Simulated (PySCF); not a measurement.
# BClO (boron chloride oxide): levels of theory compared

Wanted: a comparison of 6 runs (HF/STO-3G, BHLYP/def2-TZVPP, BLYP/def2-TZVPP, M06-2X/def2-TZVPP, PBE0/def2-TZVPP, CCSD(T)/def2-TZVPP) of BClO (boron chloride oxide). 

Program for the calculation: PySCF 2.14.0.

1 further run of the same task is left out (set aside as unsound or not needed). Runs told in other sessions of the task aren't counted.

## (1) The structure to begin with

BClO has 3 atoms, charge 0, and is taken as a singlet. SMILES: `O=BCl`. The coordinates come from a GFN2-xTB relaxation.

Bond lengths: O1–B2 1.193 Å, B2–Cl3 1.639 Å. Angles: O1–B2–Cl3 179.9°.

## (2) The energy at HF/STO-3G (run 1)

The input, run.py:

```python
from pyscf import gto

mol = gto.Mole()
mol.atom = '''
O      1.926689     1.145552     1.184839
B      0.213690     0.125894     0.131279
Cl    -2.140379    -1.271427    -1.316119
'''
mol.unit = 'bohr'
mol.verbose = 3
mol.basis = 'sto-3g'
mol.max_memory = 1860
mol.charge = 0
mol.build()

mf = mol.RHF()
mf.conv_tol = 1e-10
mf.kernel()
if not mf.converged:
    mf = mf.newton().run(mf.mo_coeff, mf.mo_occ)

energy = mf.e_tot
print('E = %.10f Eh' % energy)
```

The run is started by

```console
$ OMP_NUM_THREADS=1 python run.py
```

Log:

```text
converged SCF energy = -552.862726916283
E = -552.8627269163 Eh
```

Run time: 0.6 s. Hardware: 1 thread of Arm Neoverse V2, shared host; peak memory 0.12 GiB.

## (3) A single-point energy at BHLYP/def2-TZVPP (run 2)

The input, run.py:

```python
from pyscf import gto, dft

mol = gto.M(
    atom='''
O    1.019560   0.606200   0.626990
B    0.113080   0.066620   0.069470
Cl  -1.132640  -0.672810  -0.696460
''',
    basis='def2-tzvpp',
    max_memory=1860,
    verbose=3,
    spin=0,
    charge=0,
)

mf = dft.RKS(mol, xc='bhandhlyp')
mf.conv_tol = 1e-10
mf.grids.level = 5
mf.kernel()
if not mf.converged:
    mf = mf.newton().run(mf.mo_coeff, mf.mo_occ)

etot = mf.e_tot
print('E = %.10f Eh' % etot)
```

The run is started by

```console
$ OMP_NUM_THREADS=1 python run.py
```

Log:

```text
converged SCF energy = -560.358100727687
E = -560.3581007277 Eh
```

It took 9.3 s on 1 thread of Arm Neoverse V2, shared host; peak memory 0.52 GiB.

Runs 3 to 5 aren't shown in full; the table further down has their settings and results.

## (4) The energy at CCSD(T)/def2-TZVPP (run 6)

The input, job.py:

```python
# boron chloride oxide
from pyscf import gto, cc

molecule = gto.Mole()
molecule.atom = [
    ('O', (1.019560, 0.606200, 0.626990)),
    ('B', (0.113080, 0.066620, 0.069470)),
    ('Cl', (-1.132640, -0.672810, -0.696460)),
]
molecule.verbose = 3
molecule.max_memory = 1860
molecule.basis = 'def2-tzvpp'
molecule.build()

mf = molecule.RHF()
mf.conv_tol = 1e-10
mf.kernel()
if not mf.converged:
    mf = mf.newton().run(mf.mo_coeff, mf.mo_occ)

mycc = cc.CCSD(mf, frozen=7)
mycc.kernel()
e_t = mycc.ccsd_t()
etot = mycc.e_tot + e_t
print('E = %.10f Eh' % etot)
```

The run is started by

```console
$ OMP_NUM_THREADS=1 python job.py
```

Log:

```text
converged SCF energy = -559.180481978536
E(CCSD) = -559.7003628555279  E_corr = -0.5198808769917715
CCSD(T) correction = -0.0235496926709141
E = -559.7239125482 Eh
```

Run time: 31 s. Hardware: 1 thread of Arm Neoverse V2, shared host; peak memory 0.68 GiB.

## (5) All runs side by side

| run | level | integration grid | frozen core orbitals | energy (Eh) | dipole moment (D) of the reference | HOMO energy (eV) | LUMO energy (eV) | wall time |
| --- | --- | --- | --- | --- | --- | --- | --- | --- |
| 1 | HF/STO-3G | – | – | -552.862727 | 0.54 | -11.25 | 9.32 | 0.6 s |
| 2 | BHLYP/def2-TZVPP | 5 | – | -560.358101 | 3.03 | -11.31 | 0.72 | 9.3 s |
| 3 | BLYP/def2-TZVPP | 5 | – | -560.392512 | 2.75 | -8.26 | -0.75 | 9.6 s |
| 4 | M06-2X/def2-TZVPP | 5 | – | -560.355346 | 2.93 | -11.41 | 0.71 | 20 s |
| 5 | PBE0/def2-TZVPP | 5 | – | -560.138308 | 2.86 | -9.92 | 0.10 | 9.3 s |
| 6 | CCSD(T)/def2-TZVPP | – | 7 | -559.723913 | 3.25 | -13.55 | 2.63 | 31 s |

## (6) What came out

| quantity | value |
| --- | --- |
| run 6: total energy | -559.72391 Eh |
| run 6: dipole moment (Hartree–Fock density) | 3.25 D |
| run 6: HOMO energy (Hartree–Fock orbitals) | -13.55 eV |
| run 6: LUMO energy (Hartree–Fock orbitals) | 2.63 eV |
| run 6: HOMO–LUMO gap (Hartree–Fock orbitals) | 16.18 eV |
| run 6: correlation energy (7 core orbitals frozen) | -543.4 mEh |
| run 6: (T) correction | -23.55 mEh |
| run 6: T1 diagnostic | 0.016 |

Over runs 1, 2, 3, 4, 5 the dipole moment (its size) runs from 0.54 D (HF/STO-3G) to 3.03 D (BHLYP/def2-TZVPP). The two ends differ in method and basis. Over runs 1, 2, 3, 4, 5 the HOMO–LUMO gap runs from 7.51 eV (BLYP/def2-TZVPP) to 20.57 eV (HF/STO-3G). Totals of different functionals can't be ranked against each other. In run 1 the basis is minimal, so the values are rough. All runs together took 80 s, the longest 31 s.
